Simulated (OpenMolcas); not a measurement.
**NH+ (SMILES [NH+]): levels of theory compared**

Wanted: a comparison of 6 runs (U-r2SCAN/6-31G**, UM06-2X/6-31G**, UPBE/6-31G**, USVWN5/6-31G**, ROMP2/6-31G**, ROCCSD(T)/6-31G**) of NH+. 

The calculation is run with OpenMolcas 26.06.

2 further runs of the same task are left out: 2 set aside as unsound or not needed.

## (1) The molecule

The species is NH+ (2 atoms), meant as a doublet with charge +1. As SMILES, `[NH+]`. The coordinates come from a GFN2-xTB relaxation.

Bond lengths: N1–H2 1.093 Å.

## (2) The energy at U-r2SCAN/6-31G(d,p) (spherical functions) (run 1)

Contents of run.input:

```
>>> EXPORT MOLCAS_PRINT=2

&GATEWAY
 BASLIB=$CurrDir
 COORD
 2
 angstrom
 N        0.000000       0.000000       0.000000
 H        0.000000       0.000000       1.092650
 BASIS=6-31Gss
 GROUP=NoSym

&SEWARD
 GRIDINPUT
 Grid=UltraFine
 End of Grid

&SCF
 UHF
 CHARGE=1
 SPIN=2
 KSDFT=2
 1.0 MGGA_X_R2SCAN
 1.0 MGGA_C_R2SCAN
 THRESHOLDS=1e-10 1e-07 1e-07 1e-05
 PRORBITALS=1 1
```

The basis set 6-31G** is read from a file made from the Basis Set Exchange's data (not shown).

On the command line:

```
$ export MOLCAS_MEM=1860
$ pymolcas run.input > run.log
```

The log of the run:

```text
--- Start Module: gateway ---
[...]
--- Stop Module: gateway /rc=_RC_ALL_IS_WELL_ ---
--- Start Module: seward ---
[...]
      Basis functions           19
--- Stop Module: seward /rc=_RC_ALL_IS_WELL_ ---
--- Start Module: scf ---
[...]
       Convergence after  52 Iterations
[...]
::    Total KS-DFT energy                             -54.6824099217
[...]
      Total spin, S                                     0.5017646666
[...]
      Total electronic charge=    7.000000
      Total            charge=    1.000000
[...]
      Dipole Moment (debye):
      Origin of the operator (angstrom)=    0.0000    0.0000    0.0734
                   X=  3.9270E-11               Y=  9.0518E-10               Z=  2.1520E+00           Total=  2.1520E+00
      Center of Charge (angstrom)
[...]
--- Stop Module: scf /rc=_RC_ALL_IS_WELL_ ---
[...]
```

Run time: 16 s. Hardware: 1 thread of Arm Neoverse V1, shared host; peak memory 0.37 GiB.

## (3) A single-point energy at UM06-2X/6-31G(d,p) (spherical functions) (run 2)

Contents of run.inp:

```
&gateway
baslib=$CurrDir
coord
2
angstrom
N        0.000000       0.000000       0.000000
H        0.000000       0.000000       1.092650
basis=6-31Gss
group=NoSym
&seward
gridinput
Grid=UltraFine
End of Grid
&scf
uhf
charge=1
spin=2
ksdft=M062X
thresholds=1e-10 1e-07 1e-07 1e-05
prorbitals=1 1
```

The basis set 6-31G** is read from a file made from the Basis Set Exchange's data (not shown).

On the command line:

```
$ export MOLCAS_MEM=1860
$ pymolcas run.inp > run.log
```

The log of the run:

```text
--- Start Module: gateway ---
[...]
--- Stop Module: gateway /rc=_RC_ALL_IS_WELL_ ---
--- Start Module: seward ---
[...]
      Basis functions           19
--- Stop Module: seward /rc=_RC_ALL_IS_WELL_ ---
--- Start Module: scf ---
[...]
       Convergence after  57 Iterations
[...]
::    Total KS-DFT energy                             -54.6979777059
[...]
      Total spin, S                                     0.5010765781
[...]
      Total electronic charge=    7.000000
      Total            charge=    1.000000
[...]
      Dipole Moment (debye):
      Origin of the operator (angstrom)=    0.0000    0.0000    0.0734
                   X=  3.7594E-10               Y=  1.0047E-09               Z=  2.1942E+00           Total=  2.1942E+00
      Center of Charge (angstrom)
[...]
--- Stop Module: scf /rc=_RC_ALL_IS_WELL_ ---
[...]
```

Run time: 17 s. Hardware: 1 thread of Arm Neoverse V1, shared host; peak memory 0.37 GiB.

Run 3 isn't shown in full; the table further down has it.

## (4) A single-point energy at USVWN5/6-31G(d,p) (spherical functions) (run 4)

Contents of run.input:

```
* HN Kohn-Sham DFT
&GATEWAY
BASLIB=$CurrDir
COORD
2
angstrom
N        0.000000       0.000000       0.000000
H        0.000000       0.000000       1.092650
BASIS=6-31Gss
GROUP=NoSym
&SEWARD
GRIDINPUT
Grid=UltraFine
End of Grid
&SCF
UHF
CHARGE=1
SPIN=2
KSDFT=SVWN5
THRESHOLDS=1e-10 1e-07 1e-07 1e-05
PRORBITALS=1 1
```

The basis set 6-31G** is read from a file made from the Basis Set Exchange's data (not shown).

On the command line:

```
$ export MOLCAS_MEM=1860
$ pymolcas run.input > run.log
```

The log of the run:

```text
--- Start Module: gateway ---
[...]
--- Stop Module: gateway /rc=_RC_ALL_IS_WELL_ ---
--- Start Module: seward ---
[...]
      Basis functions           19
--- Stop Module: seward /rc=_RC_ALL_IS_WELL_ ---
--- Start Module: scf ---
[...]
       Convergence after  32 Iterations
[...]
::    Total KS-DFT energy                             -54.2282539246
[...]
      Total spin, S                                     0.5008173148
[...]
      Total electronic charge=    7.000000
      Total            charge=    1.000000
[...]
      Dipole Moment (debye):
      Origin of the operator (angstrom)=    0.0000    0.0000    0.0734
                   X= -1.3255E-10               Y= -6.7539E-14               Z=  2.1523E+00           Total=  2.1523E+00
      Center of Charge (angstrom)
[...]
--- Stop Module: scf /rc=_RC_ALL_IS_WELL_ ---
[...]
```

It took 6 s on 1 thread of Arm Neoverse V1, shared host; peak memory 0.37 GiB.

Run 5 isn't shown in full; the table further down has it.

## (5) The energy at ROCCSD(T)/6-31G(d,p) (spherical functions) (run 6)

Contents of run.inp:

```
* HN CCSD(T)

&GATEWAY
  BasLib=$CurrDir
  Coord
  2
  angstrom
  N        0.000000       0.000000       0.000000
  H        0.000000       0.000000       1.092650
  Basis=6-31Gss
  Group=NoSym

&SEWARD

&SCF
  UHF
  Charge=1
  Spin=2
  Thresholds=1e-10 1e-07 1e-07 1e-05
  PrOrbitals=1 1

&RASSCF
  FileOrb=$Project.UnaOrb
  Spin=2
  Nactel=1 0 0
  Inactive=3
  Ras2=1
  OutOrbitals=Canonical
  OrbListing=Nothing

&MOTRA
  JobIph
  Frozen=1

&CCSDT
  CCT
  Triples=3
  Iterations=80
  Accuracy=1e-08
  Extrapolation=5 4
```

The basis set 6-31G** is read from a file made from the Basis Set Exchange's data (not shown).

On the command line:

```
$ export MOLCAS_MEM=1860
$ pymolcas run.inp > run.log
```

The log of the run:

```text
--- Start Module: gateway ---
[...]
--- Stop Module: gateway /rc=_RC_ALL_IS_WELL_ ---
[...]
      Basis functions           19
[...]
       Convergence after  22 Iterations
[...]
::    Total SCF energy                                -54.4891840454
[...]
      Total spin, S                                     0.5030655900
[...]
      Number of active orbitals                  1
[...]
      Spin quantum number                      0.5
[...]
      Active orbitals                            1
[...]
      Number of CSFs                             1
[...]
      Number of root(s) required                 1
[...]
      Convergence after  6 iterations
[...]
      printout of CI-coefficients larger than  0.05 for root  1
      energy=     -54.484850
      conf/sym  1     Coeff  Weight
             1  u   1.00000 1.00000
      Natural orbitals and occupation numbers for root  1
      sym 1:   1.000000
      ************************************************************************************************************************
      *                                                    Final results                                                     *
[...]
::    RASSCF root number  1 Total energy:    -54.48485021
[...]
      Total electronic charge=    7.000000
      Total            charge=    1.000000
[...]
      Dipole Moment (debye):
      Origin of the operator (angstrom)=    0.0000    0.0000    0.0734
                   X=  1.3701E-13               Y=  3.8295E-13               Z=  2.2994E+00           Total=  2.2994E+00
      Center of Charge (angstrom)
[...]
--- Start Module: motra ---
[...]
      *** WARNING: Default frozen orbitals is overwritten by user input.
      *** Default values:   1
[...]
--- Stop Module: motra /rc=_RC_ALL_IS_WELL_ ---
--- Start Module: ccsdt ---
[...]
      Convergence after                    17  Iterations
      Total energy (diff) :     -54.60181675       0.00000000
[...]
 METHOD                       : CCSD+T(CCSD)+<T3(1)WT1>+<T3(1)UT2> = CCSD(T)
[...]
       CCSD     =       -54.6018167451057
[...]
--- Stop Module: ccsdt /rc=_RC_ALL_IS_WELL_ ---
[...]
```

Run time: 2.7 s. Hardware: 1 thread of Arm Neoverse V1, shared host; peak memory 0.37 GiB.

## (6) Overview of the runs

```
run                                    level  integration grid  frozen core orbitals  energy (Eh)  HOMO energy (eV)  LUMO energy (eV)   ⟨S²⟩  wall time
  1   U-r2SCAN/6-31G** (spherical functions)         UltraFine                     –   -54.682410            -21.07            -19.00  0.754       16 s
  2    UM06-2X/6-31G** (spherical functions)         UltraFine                     –   -54.697978            -23.98            -15.80  0.752       17 s
  3       UPBE/6-31G** (spherical functions)         UltraFine                     –   -54.647109            -20.34            -19.63  0.752       36 s
  4     USVWN5/6-31G** (spherical functions)         UltraFine                     –   -54.228254            -20.21            -20.11  0.752        6 s
  5      ROMP2/6-31G** (spherical functions)                 –                     1   -54.578489                 –                 –      –      2.6 s
  6  ROCCSD(T)/6-31G** (spherical functions)                 –                     1   -54.603551                 –                 –      –      2.7 s
```

## (7) Outcome

| quantity | value |
| --- | --- |
| run 6: total energy | -54.60355 Eh |
| run 6: (T) correction | -1.73 mEh |

What this shows: Totals of different functionals can't be ranked against each other. All runs together took 81 s, the longest 36 s.
